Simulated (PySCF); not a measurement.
These 8 structures share the formula C5H8. Computed with PBE0-D3(BJ)/def2-TZVP geometry optimisation, gas phase in PySCF. Energies are electronic, without zero-point or thermal terms, for one conformer each. No frequencies were run at this level. Point groups hold within 0.08 Å.

Question: Rank from lowest to highest electronic energy at this level (kJ/mol).
A. `[CH:1]#[C:2][CH2:3][CH2:4][CH3:5]` with C2–C3–C4–C5 180° (1-pentyne)
B. `C1C[C@H]2C[C@@H]12` (bicyclo[2.1.0]pentane)
C. `[CH2:1]=[CH:2]/[CH:3]=[CH:4]/[CH3:5]` with C1–C2–C3–C4 180°
D. `[CH2:1]=[CH:2][CH2:3][CH:4]=[CH2:5]` with C1–C2–C3–C4 118°, C2–C3–C4–C5 118°
E. `[CH2:1]=[C:2]=[CH:3][CH2:4][CH3:5]` with C2–C3–C4–C5 -117°
F. spiropentane, `C1CC12CC2`
G. `C=C=C(C)C`
H. `C=C1CCC1`

Answer: C (0.0), H (30.4), D (33.5), G (47.9), B (50.1), E (60.1), F (74.3), A (77.3).

As drawn, the lowest has a C=C bond outside aromatic rings, which the highest lacks; the highest has a C≡C bond, which the lowest lacks. Neighbours about 10 kJ/mol apart or less (C=C1CCC1 and C=CCC=C; C=C=C(C)C and C1C[C@H]2C[C@@H]12; C1C[C@H]2C[C@@H]12 and C=C=CCC; C1CC12CC2 and C#CCCC) can change places with a better method, another conformer or zero-point energy.

| SMILES | E (Eh) | E rel (kJ/mol) | dipole (D) | point group | A, B, C (MHz) |
| --- | --- | --- | --- | --- | --- |
| C=C/C=C/C | -195.14024 | 0.0 | 0.69 | Cs | 28901, 2180, 2052 |
| C=C1CCC1 | -195.12867 | 30.4 | 0.58 | Cs | 10680, 4614, 3436 |
| C=CCC=C | -195.12748 | 33.5 | 0.12 | C2 | 20040, 2376, 2359 |
| C=C=C(C)C | -195.12201 | 47.9 | 0.63 | C2v | 8354, 3652, 2671 |
| C1C[C@H]2C[C@@H]12 | -195.12116 | 50.1 | 0.27 | Cs | 9247, 6184, 4843 |
| C=C=CCC | -195.11733 | 60.1 | 0.48 | C1 | 17541, 2315, 2267 |
| C1CC12CC2 | -195.11193 | 74.3 | 0.00 | D2d | 10709, 4221, 4221 |
| C#CCCC | -195.11081 | 77.3 | 0.90 | Cs | 23814, 2245, 2132 |

How do the relative energies change in single points at PBE0/pcSseg-2 (no added dispersion term) on the same geometries?

| SMILES | PBE0-D3(BJ)/def2-TZVP (kJ/mol) | PBE0/pcSseg-2 (kJ/mol) | shift |
| --- | --- | --- | --- |
| C=C/C=C/C | 0.0 | 0.0 | 0.0 |
| C=C1CCC1 | 30.4 | 32.2 | +1.8 |
| C=CCC=C | 33.5 | 34.0 | +0.5 |
| C=C=C(C)C | 47.9 | 48.2 | +0.3 |
| C1C[C@H]2C[C@@H]12 | 50.1 | 51.8 | +1.7 |
| C=C=CCC | 60.1 | 59.8 | -0.3 |
| C1CC12CC2 | 74.3 | 74.2 | -0.1 |
| C#CCCC | 77.3 | 76.5 | -0.8 |

Each column counts from its own lowest isomer. The order is unchanged; the largest shift is 1.8 kJ/mol.

As an exercise, what shares would exp(−E/RT) give at 1000 K from these electronic energies alone (no entropy, no degeneracies)?

RT = 8.314 kJ/mol: C=C/C=C/C 95.2 %, C=C1CCC1 2.5 %, C=CCC=C 1.7 %, C=C=C(C)C 0.3 %, C1C[C@H]2C[C@@H]12 0.2 %, C=C=CCC 0.1 %, C1CC12CC2 under 0.1 %, C#CCCC under 0.1 %.

Wall times with 13 atoms in the input: PBE0/pcSseg-2 NMR shielding (8 runs), 27 to 95 s each; PBE0-D3(BJ)/def2-TZVP geometry optimisation (8 runs), 92 s to 8.1 min each. They ran on 2 threads of various AMD EPYC and Intel Xeon processors. This isn't a like-for-like benchmark. The hosts were shared with other jobs.
